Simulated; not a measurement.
Debugging a composite energy at a relaxed geometry of CH4O, SMILES CO (unnamed code through its Python package).

`composite_ch4o.py`:
```python
"""A composite energy for CH4O: DFT geometry, MP2 basis limit, coupled-cluster correction."""

import dft as az
from ase import Atoms
import numpy as np

BASIS_SET = "def2-SVP"
FUNCTIONAL = "b3lyp"
VDW = "d3bj"

atoms = Atoms(["C", "O", "H", "H", "H", "H"], positions=[
    (-0.08999, -0.21149, -0.28182),
    (-0.16536, 0.31331, 1.02089),
    (-0.86791, -0.96884, -0.35466),
    (0.88135, -0.67956, -0.47425),
    (-0.27144, 0.55847, -1.0395),
    (0.51334, 0.98812, 1.12934),
])
molecule = az.Crystal.molecule_from_ase(atoms)

job = molecule.calculation()
job = job.basis(gaussian=BASIS_SET)
job = job.functional(FUNCTIONAL, dispersion=VDW)
job = job.hubbard("C", "p", u_eff=4.0)
symbols = [site.symbol for site in molecule.cartesian_sites]
start = np.array([site.position_ang for site in molecule.cartesian_sites], dtype=float)
report = job.relax(force_tolerance=0.01, max_steps=30).run(threads=1, pin="off").report
end = np.array(report["positions_ang"])
print("final positions (A) and the move of each atom")
for symbol, xyz, old in zip(symbols, end, start):
    print(f"{symbol:2s} {xyz[0]:10.5f} {xyz[1]:10.5f} {xyz[2]:10.5f}   {np.linalg.norm(xyz - old):7.4f}")

minimum = az.Crystal.molecule()
for symbol, place in zip(symbols, end):
    minimum = minimum.atom(symbol, place.tolist())
at_minimum = minimum.calculation()
# MP2 extrapolated to the basis limit, plus the small-basis difference CCSD(T) - MP2
level = lambda method, basis: at_minimum.basis(gaussian=basis).correlation(method).run(threads=1, pin="off").report
small, large, cluster = level("mp2", "cc-pVDZ"), level("mp2", "cc-pVTZ"), level("ccsd_t", "cc-pVDZ")
corr = lambda each: (each["free_energy_ev"] - each["reference_energy_ev"]) / 27.211386246
mp2_limit = (27 * corr(large) - 8 * corr(small)) / 19
pieces = {"HF / cc-pVTZ": large["reference_energy_ev"] / 27.211386246, "MP2 correlation, DZ-TZ limit": mp2_limit, "CCSD(T) - MP2 / cc-pVDZ": corr(cluster) - corr(small)}
for name, value in pieces.items():
    print(f"{name:32s} {value:14.6f} Ha")
print(f"{'sum':32s} {sum(pieces.values()):14.6f} Ha")
print("T1 diagnostic", round(cluster["correlation"]["coupled_cluster"]["t1_diagnostic"], 4))
```

```console
$ python composite_ch4o.py
Traceback (most recent call last):
  File "composite_ch4o.py", line 27, in <module>
    report = job.relax(force_tolerance=0.01, max_steps=30).run(threads=1, pin="off").report
             ~~~~~~~~~~~~~~~~~~~~~~~~~~~~~~~~~~~~~~~~~~~~~~~~~^^^^^^^^^^^^^^^^^^^^^^
  ...
dft.RefusalError: invalid value for `basis.gaussian`: such a run doesn't read hamiltonian.hubbard; remove what it names
```
(Library frames cut from the traceback.)

What is wrong, and how is it mended?

The fault: a Hubbard U isn't read in a Gaussian basis. The cap on steps that the faulty run carried goes too. The change:

```diff
--- before
+++ after
@@ -23,6 +23,5 @@
 job = job.functional(FUNCTIONAL, dispersion=VDW)
-job = job.hubbard("C", "p", u_eff=4.0)
 symbols = [site.symbol for site in molecule.cartesian_sites]
 start = np.array([site.position_ang for site in molecule.cartesian_sites], dtype=float)
-report = job.relax(force_tolerance=0.01, max_steps=30).run(threads=1, pin="off").report
+report = job.relax(force_tolerance=0.01).run(threads=1, pin="off").report
 end = np.array(report["positions_ang"])
```

After the fix:

`python composite_ch4o.py` gives:
```text
final positions (A) and the move of each atom
C    -0.08876   -0.20384   -0.26667    0.0170
O    -0.16715    0.31708    1.03782    0.0174
H    -0.86930   -0.97419   -0.36506    0.0118
H     0.88410   -0.68901   -0.48650    0.0157
H    -0.27325    0.55605   -1.05324    0.0141
H     0.51435    0.99391    1.13365    0.0073
HF / cc-pVTZ                        -115.088252 Ha
MP2 correlation, DZ-TZ limit          -0.466261 Ha
CCSD(T) - MP2 / cc-pVDZ               -0.032757 Ha
sum                                 -115.587271 Ha
T1 diagnostic 0.0079
```

What to keep in mind:
- Total energies depend on the basis set; only differences at equal settings carry meaning.
- The sum leaves out core correlation, relativity, the Hartree-Fock basis error and zero-point energy; a DZ-TZ extrapolation is rough.
- b3lyp holds the VWN-RPA fit, as in Gaussian; the form of ORCA and Turbomole is b3lyp5.
- Inner cores stay frozen, so this is valence correlation.
- An extrapolation from small basis sets is rough.
- Timing: 3.6 s on 1 thread of Intel(R) Xeon(R) Platinum 8559C (Emerald Rapids), on a shared host, peak memory 0.23 GiB.
